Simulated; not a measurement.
## Rb3Zn: from a trial structure to a relaxed crystal

Level of theory: DFT PBE, scalar-relativistic, plane waves, PAW. Cutoff 420 eV, Γ-centred k mesh, Gaussian smearing, no spin polarisation in the final step.

The start puts Rb3Zn on the Li3N structure type (P6/mmm, No. 191), with Zn in place of N, Rb in place of Li, at a guessed volume.

```
CELL_PARAMETERS angstrom
6.26124 0.00000 0.00000
-3.13062 5.42240 0.00000
0.00000 0.00000 6.60809
ATOMIC_POSITIONS crystal
Rb 0.00000 0.00000 0.50000
Rb 0.33333 0.66667 0.00000
Rb 0.66667 0.33333 0.00000
Zn 0.00000 0.00000 0.00000
```

Cell and atoms relax at zero pressure; the relaxation can't lower the symmetry of the start.

Formation energies are uncorrected and refer to the elements' standard structures at the same level.

Question: Which crystal results?

Answer: It keeps P6/mmm (No. 191). The result has the Li3N structure. Conventional cell: a = 6.896 Å, c = 7.068 Å. Rb on Wyckoff site b (1 atom of the primitive cell) is coordinated by 2 Zn at 3.53 Å; Rb on Wyckoff site c (2 atoms of the primitive cell) has 3 Zn at 3.98 Å and 3 Rb at 3.98 Å; around Zn lie 2 Rb at 3.53 Å and 6 Rb at 3.98 Å.

```
Rb Zn
1.0
     6.89602    0.00000    0.00000
    -3.44801    5.97213    0.00000
     0.00000    0.00000    7.06806
Rb Zn
3 1
Direct
  0.00000 0.00000 0.50000
  0.33333 0.66667 0.00000
  0.66667 0.33333 0.00000
  0.00000 0.00000 0.00000
```

Question: What are its volume, energy, density and gap?

Answer: The volume per atom is 72.77 Å³, the density is 1.84 g/cm³ and the energy over the elements is 0.17 eV/atom. The gap on the 12×12×8 mesh is 0 eV (a metal).

The final run used a 12×12×8 mesh on its 4-atom cell and 0.10 eV smearing. The k mesh leaves about 4 meV/atom of noise in metals. Symmetry constrained the relaxation, so the result can be a saddle point. The steps took about 5 core-minutes in all.